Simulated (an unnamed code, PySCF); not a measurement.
Species: CH₄B, net charge 0, doublet state. It need not be the lowest isomer of its formula. SMILES: [CH2]B
Geometry from a B3LYP-D3(BJ)/def2-TZVP (unnamed code) optimisation:
```
B
H 1 1.1929
H 1 1.1929 2 119.39
C 1 1.5225 2 120.31 3 180.00
H 4 1.0861 1 123.13 2 167.05
H 4 1.0861 5 113.75 1 180.00
```
Charge 0, spin multiplicity 2.


Property: enthalpy of formation at 298 K (from the atomisation energy, B3LYP-D3(BJ)/def2-TZVP harmonic zero-point and thermal terms from the unnamed code, and the atoms' enthalpies of formation in the G2/97 table, which holds older values for B and Si; no spin-orbit terms, and no core term in the frozen-core levels), in kcal/mol. Correlated levels leave the core frozen unless marked. Open shells are spin-unrestricted. Spin-orbit coupling is left out. No relativistic terms. The coupled-cluster limit lacks core correlation, which all-electron functionals hold. Basis-set limits of correlation are two-point, X^-3; Hartree-Fock from the larger set.

```csv
level,program,enthalpy of formation at 298 K (kcal/mol)
HF/def2-SVP,unnamed code,140.5
HF/cc-pVTZ,unnamed code,146.2
BLYP-D3(BJ)/def2-TZVPD,unnamed code + dftd3,48.8
BP86-D4/def2-TZVPD,PySCF + dftd4,35.5
BP86/def2-TZVPD,PySCF,37.0
r2SCAN-D4/def2-TZVPD,unnamed code + dftd4,43.9
BHLYP-D4/def2-TZVPD,unnamed code + dftd4,51.3
r2SCAN0-D4/def2-TZVPD,unnamed code + dftd4,46.9
CAM-B3LYP-D3(BJ)/def2-TZVPD,unnamed code + dftd3,43.4
LC-wPBE-D3(BJ)/def2-TZVPD,unnamed code + dftd3,47.0
LC-wPBE-D4/def2-TZVPD,unnamed code + dftd4,47.0
wB97X-V/def2-TZVPD,unnamed code,49.0
MP2/6-31G*,unnamed code,88.4
MP2/aug-cc-pVTZ,unnamed code,58.5
MP2/def2-TZVPP,unnamed code,59.1
RI-MP2/def2-QZVPPD,unnamed code,53.9
"RI-MP2/CBS(cc-pVTZ,cc-pVQZ)",unnamed code,50.3
SCS-MP2/6-31G*,unnamed code,90.1
SCS-MP2/aug-cc-pVTZ,unnamed code,56.9
CCSD/def2-QZVPPD,unnamed code,59.4
"CCSD(T)/CBS(def2-TZVPPD,def2-QZVPPD)",unnamed code,52.7
```
